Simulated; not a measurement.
Input (r2SCAN0/def2-TZVPD):

Input:
```yaml
crystal:
  periodic: [false, false, false]
  atoms:
    - {symbol: C, position_ang: [0.00665950, 1.54479392, 0.01509290]}
    - {symbol: C, position_ang: [1.17493834, 0.74565165, 0.01275948]}
    - {symbol: C, position_ang: [1.19231559, -0.65251117, -0.00079146]}
    - {symbol: C, position_ang: [-0.00587912, -1.36377009, -0.01332427]}
    - {symbol: C, position_ang: [-1.19789656, -0.64209902, -0.01185711]}
    - {symbol: C, position_ang: [-1.16846543, 0.75585990, 0.00191054]}
    - {symbol: H, position_ang: [2.15387681, 1.23679856, 0.02212182]}
    - {symbol: H, position_ang: [2.13917154, -1.19434108, -0.00165057]}
    - {symbol: H, position_ang: [-0.01056120, -2.44986618, -0.02393561]}
    - {symbol: H, position_ang: [-2.14938844, -1.17565942, -0.02150474]}
    - {symbol: H, position_ang: [-2.14313261, 1.25551703, 0.00222853]}
basis:
  gaussian:
    orbitals: def2-TZVPD
hamiltonian:
  xc: {name: r2SCAN0}
total_charge: -1
output: {forces: true}
```

End of the output:

```
the calculation of the forces begins
reference -6299.69693419 eV, -231.5095922436 hartree; 21, 21 occupied and 246, 246 virtual orbitals, 1299 factors
Total energy: -6299.69693419 eV, -231.5095922436 hartree
Atom 0 at     0.006659     1.544794     0.015093 Å, force    -0.001535    -0.356175    -0.003480 eV/Å
Atom 1 at     1.174938     0.745652     0.012759 Å, force    -0.099864    -0.060786    -0.001059 eV/Å
Atom 2 at     1.192316    -0.652511    -0.000791 Å, force    -0.190792     0.081175    -0.000100 eV/Å
Atom 3 at    -0.005879    -1.363770    -0.013324 Å, force     0.000880     0.204240     0.001995 eV/Å
Atom 4 at    -1.197897    -0.642099    -0.011857 Å, force     0.191485     0.079510     0.001670 eV/Å
Atom 5 at    -1.168465     0.755860     0.001911 Å, force     0.099336    -0.061654    -0.000137 eV/Å
Atom 6 at     2.153877     1.236799     0.022122 Å, force    -0.135966    -0.064996    -0.001269 eV/Å
Atom 7 at     2.139172    -1.194341    -0.001651 Å, force    -0.112282     0.067345     0.000132 eV/Å
Atom 8 at    -0.010561    -2.449866    -0.023936 Å, force     0.000479     0.111154     0.001086 eV/Å
Atom 9 at    -2.149388    -1.175659    -0.021505 Å, force     0.112858     0.066364     0.001174 eV/Å
Atom 10 at    -2.143133     1.255517     0.002229 Å, force     0.135401    -0.066178    -0.000013 eV/Å
Dipole moment:    -0.004898    -1.136069    -0.011100 e Å
```
